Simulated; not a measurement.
# C₂H₇N+ (doublet): energies up the ladder, part 2 of 2

The task, for C₂H₇N+ (doublet): energies up the ladder. Charge +1. Spin multiplicity 2.

Gaussian bases. The steps go on from the part before.

### 11 Single point, PBE0-D4/def2-SVP

Input file input.yaml:

```yaml
crystal:
  periodic: [false, false, false]
  atoms:
    - { symbol: C, position_ang: [1.20905839, 0.45904918, 0.08393497] }
    - { symbol: C, position_ang: [0.10492892, -0.5485546, -0.08207204] }
    - { symbol: "N", position_ang: [-1.18769421, -0.06498106, 0.18397323] }
    - { symbol: H, position_ang: [2.16276, -0.01490838, -0.14312038] }
    - { symbol: H, position_ang: [1.08385295, 1.30097149, -0.59870027] }
    - { symbol: H, position_ang: [1.25662574, 0.83056684, 1.10874369] }
    - { symbol: H, position_ang: [0.23542715, -1.45581069, 0.54564042] }
    - { symbol: H, position_ang: [0.06786282, -1.00284414, -1.09496919] }
    - { symbol: H, position_ang: [-2.00506612, -0.66522546, 0.09929221] }
    - { symbol: H, position_ang: [-1.35031565, 0.89865683, 0.47013736] }
magnetization:
  spin_polarized: true
  initial_magnetization: 1
total_charge: 1
basis:
  gaussian: { orbitals: def2-SVP }
hamiltonian:
  xc: pbe0
  dispersion: d4
```

Run with:

```console
$ dft run input.yaml --threads 4 --pin off --max-ram 10240MiB --backend cpu --events-out ev --progress --plain --runs-dir out
```

What it wrote:

```text
Warning: RAYON_NUM_THREADS=4 ignored (pool sized by the plan → 4); use --threads N
Engine: dft, x86_64-unknown-linux-gnu
Functional definition: PBE0
  parameter a = 0.25
  parameter kappa = 0.804
  parameter beta = 0.06672455060314922
  exchange = (1 - a)*pbe_x(kappa = kappa, mu = beta*pi^2/3) + a*exact_x
  correlation = pbe_c(beta = beta)
894 factors; their error is unknown
mean field evaluation 1: about -3652.7380 eV, gradient 4.5e1 eV
mean field evaluation 2: about -3651.7420 eV, gradient 4.7e1 eV
mean field evaluation 4: about -3662.5021 eV, gradient 2.3e0 eV
mean field evaluation 8: about -3662.5289 eV, gradient 6.6e-2 eV
mean field evaluation 16: about -3662.5106 eV, gradient 1.8e-5 eV
mean field -3662.51059082 eV, -134.5947816739 hartree, gradient 1.8e-5 eV, S^2 0.754758; 0 other end points of the search recorded, 0 dependent functions left out
reference -3662.51061351 eV, -134.5947825076 hartree; 13, 12 occupied and 64, 65 virtual orbitals, 894 factors
Total energy: -3662.58909706 eV, -134.5976667247 hartree
```

Run time: 0.63 s. Hardware: 4 threads of AMD EPYC 7R13 (Zen 3), shared host; peak memory 0.18 GiB.

### 12 Single point, PBE-D4/def2-SVP

input.yaml: that of step 11 with these lines changed.

```diff
@@ -20,3 +20,3 @@
 hamiltonian:
-  xc: pbe0
+  xc: pbe
   dispersion: d4
```

Run with:

```console
$ dft run input.yaml --threads 4 --pin off --max-ram 10240MiB --backend cpu --events-out ev --progress --plain --runs-dir out
```

What it wrote:

```text
Warning: RAYON_NUM_THREADS=4 ignored (pool sized by the plan → 4); use --threads N
Engine: dft, x86_64-unknown-linux-gnu
Functional definition: PBE
  parameter kappa = 0.804
  parameter beta = 0.06672455060314922
  exchange = pbe_x(kappa = kappa, mu = beta*pi^2/3)
  correlation = pbe_c(beta = beta)
894 factors; their error is unknown
mean field evaluation 1: about -3646.9643 eV, gradient 5.5e1 eV
mean field evaluation 2: about -3632.1132 eV, gradient 7.6e1 eV
mean field evaluation 4: about -3661.6003 eV, gradient 8.6e0 eV
mean field evaluation 8: about -3661.9571 eV, gradient 1.4e-1 eV
mean field evaluation 16: about -3661.9115 eV, gradient 4.3e-5 eV
mean field -3661.91151320 eV, -134.5727659775 hartree, gradient 4.3e-5 eV, S^2 0.752642; 0 other end points of the search recorded, 0 dependent functions left out
reference -3661.91154454 eV, -134.5727671292 hartree; 13, 12 occupied and 64, 65 virtual orbitals, 894 factors
Total energy: -3662.00715718 eV, -134.5762808287 hartree
```

Run time: 0.58 s. Hardware: 4 threads of AMD EPYC 7R13 (Zen 3), shared host; peak memory 0.14 GiB.

### 13 Single point, CCSD(T)/def2-TZVPP

input.yaml: that of step 12 with these lines changed.

```diff
@@ -18,5 +18,6 @@
 basis:
-  gaussian: { orbitals: def2-SVP }
-hamiltonian:
-  xc: pbe
-  dispersion: d4
+  gaussian: { orbitals: def2-TZVPP }
+correlation:
+  method: ccsd_t
+scf:
+  omitted_lower_state_checks: [cluster_reference]
```

Run with:

```console
$ dft run input.yaml --threads 4 --pin off --max-ram 10240MiB --backend cpu --events-out ev --progress --plain --runs-dir out
```

What it wrote, shortened:

```text
Warning: RAYON_NUM_THREADS=4 ignored (pool sized by the plan → 4); use --threads N
[...]
Functional definition: HF
[...]
1098 factors; integrals over basis functions are off by at most 1.1e-3 eV
[...]
mean field -3647.17425663 eV, -134.0311817878 hartree, gradient 3.1e-6 eV, S^2 0.765460; 1 other end points of the search recorded, 0 dependent functions left out
3 core orbitals not correlated: weight in the atoms' cores, before any rotation towards them, 1.000 or more for the frozen orbitals, at most 0.000 for the correlated occupied ones
reference -3647.17425663 eV, -134.0311817878 hartree; 10, 9 occupied and 178, 179 virtual orbitals, 1098 factors
second order -14.23849007 eV of doubles, -0.00000000 eV of singles
cycle   1  -14.96061966 eV  change   -7.2e-1 eV  update   7.7e-2
[...]
cycle  12  -15.42028168 eV  change   -4.8e-6 eV  update   9.4e-6
perturbative correction -0.53621341 eV, -0.0197054794 hartree
Total energy: -3663.13075173 eV, -134.6175721668 hartree
Checks for a lower state left out: cluster_reference
```

Run time: 60 s. Hardware: 4 threads of AMD EPYC 7R13 (Zen 3), shared host; peak memory 5.6 GiB.

### 14 Single point, MP2/def2-QZVPP

input.yaml: that of step 13 with these lines changed.

```diff
@@ -18,5 +18,5 @@
 basis:
-  gaussian: { orbitals: def2-TZVPP }
+  gaussian: { orbitals: def2-QZVPP.json }
 correlation:
-  method: ccsd_t
+  method: mp2
 scf:
```

Run with:

```console
$ dft run input.yaml --threads 4 --pin off --max-ram 10240MiB --backend cpu --events-out ev --progress --plain --runs-dir out
```

What it wrote, shortened:

```text
Warning: RAYON_NUM_THREADS=4 ignored (pool sized by the plan → 4); use --threads N
[...]
Functional definition: HF
[...]
2252 factors; integrals over basis functions are off by at most 7.6e-4 eV
[...]
mean field -3647.35207491 eV, -134.0377164888 hartree, gradient 1.3e-6 eV, S^2 0.765590; 1 other end points of the search recorded, 0 dependent functions left out
3 core orbitals not correlated: weight in the atoms' cores, before any rotation towards them, 1.000 or more for the frozen orbitals, at most 0.000 for the correlated occupied ones
reference -3647.35207491 eV, -134.0377164888 hartree; 10, 9 occupied and 368, 369 virtual orbitals, 2252 factors
second order -15.18741034 eV of doubles, -0.00000000 eV of singles
Total energy: -3662.53948525 eV, -134.5958435244 hartree
Checks for a lower state left out: cluster_reference
```

Wall time 12 s (4 threads of AMD EPYC 7R13 (Zen 3), shared host); peak memory 1.8 GiB.

### 15 Extrapolation to the basis-set limit

CCSD(T)/CBS estimate, frozen core: MP2 correlation extrapolated, CCSD(T) less MP2 from the smaller set, from def2-TZVPP and def2-QZVPP: mean field -3647.3766 eV, total -3664.9849 eV. The exponents are 7.88 (mean field) and 2.97 (correlation).

### 16 The levels compared

```csv
level,C1–C2 (Å),C2–N3 (Å),rotational constants (MHz),highest frequency (cm⁻¹),CPU time
PBE0-D4/def2-TZVPP,1.5040,1.4055,"34807, 9004.8, 7834.8",3598,63 s
```

Constants are for the commonest isotopes at the equilibrium geometry; times are CPU times of the relaxations.

### 17 Total energies

```csv
level,energy (eV),CPU time
PBE-D4/def2-TZVPP,-3666.1761,4.5 s
r2SCAN-D4/def2-TZVPP,-3668.8679,7.6 s
B3LYP-D4/def2-TZVPP,-3671.3870,6.2 s
wB97M-V/def2-TZVPP,-3668.8053,15 s
B2PLYP/def2-TZVPP,-3667.5651,9.3 s
LDA/def2-TZVPP,-3637.5896,2.6 s
PBE0-D4/def2-SVP,-3662.5891,2.1 s
PBE-D4/def2-SVP,-3662.0072,1.9 s
CCSD(T)/def2-TZVPP,-3663.1308,3.9 min
MP2/def2-QZVPP,-3662.5395,43 s
CCSD(T)/CBS,-3664.9849,-
```

### 18 What came out

What follows sums up all 2 parts.

| quantity | value |
| --- | --- |
| C1–C2 at PBE0-D4/def2-TZVPP | 1.504 Å |
| C2–N3 at PBE0-D4/def2-TZVPP | 1.406 Å |
| frequencies at PBE0-D4/def2-TZVPP | 92 to 3598 cm⁻¹ |
| energy at CCSD(T)/CBS | -3664.985 eV |

**Reading.** No mode is imaginary, so the geometry is a minimum. These totals serve in differences with atoms or fragments at the same level; alone they don't rank the methods.
